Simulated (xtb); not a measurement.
C₂H₄NO, charge -1, singlet, geometry from GFN2-xTB. Base run: GFN2-xTB (xtb 6.7.1).

Here is a job for xtb.
```
$ xtb mol.xyz --gfn 2 --chrg -1 --uhf 0 --json

# file mol.xyz
8

O      0.32110613     1.27946334     0.38290945
C     -0.07152129     0.13590853     0.02919906
N      0.98097901    -0.77888988    -0.45034161
C     -1.32792987    -0.37556948     0.02513769
H      0.80110933    -1.73036322    -0.14616487
H     -1.53323136    -1.38272268    -0.31366156
H     -2.17708968     0.23305976     0.29417115
H      1.87021653    -0.46548576    -0.07124953
```

Variants of this job, named by their change:

```json
[
 {"change": "base", "ΔE vs base (eV)": "0.00", "SCF cycles": "10"},
 {"change": "charge = -2; multiplicity = 2", "ΔE vs base (eV)": "6.39", "SCF cycles": "10"},
 {"change": "charge = 0; multiplicity = 4", "ΔE vs base (eV)": "13.05", "SCF cycles": "12"},
 {"change": "charge = -1; multiplicity = 3", "ΔE vs base (eV)": "5.41", "SCF cycles": "15"},
 {"change": "charge = 1; multiplicity = 1", "ΔE vs base (eV)": "21.30", "SCF cycles": "35"},
 {"change": "charge = -1; multiplicity = 5", "ΔE vs base (eV)": "16.92", "SCF cycles": "12"},
 {"change": "charge = 0; multiplicity = 2", "ΔE vs base (eV)": "6.70", "SCF cycles": "15"}
]
```

All states are at the same geometry, so the differences are vertical. In GFN-xTB differences between charges lack an empirical shift and aren't ionisation energies, and spin states lack spin polarisation.
